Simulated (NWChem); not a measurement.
trifluoromethane (CHF3); SMILES FC(F)F

Program: NWChem. The geometry was optimised at PBE-D3(BJ)/def2-SVP. Level B3LYP/def2-TZVP: single points from the atomic guess with DIIS by default; each run changes one setting, and all converged runs end within 0.3 mHa of each other. NWChem's automatic level shift, which a small gap switches on, acted in some of these runs.

### Question
Which setting needs the most SCF iterations, or fails (DIIS on 3 Fock matrices; level shift of 0.5 Ha throughout; DIIS on 20 Fock matrices; defaults; core-Hamiltonian guess)?

### Answer
core-Hamiltonian guess, with 14 against 7 for the defaults.
```json
[
 {"setting": "defaults", "SCF iterations": "7"},
 {"setting": "DIIS on 20 Fock matrices", "SCF iterations": "7"},
 {"setting": "level shift of 0.5 Ha throughout", "SCF iterations": "10"},
 {"setting": "core-Hamiltonian guess", "SCF iterations": "14"},
 {"setting": "DIIS on 3 Fock matrices", "SCF iterations": "8"}
]
```
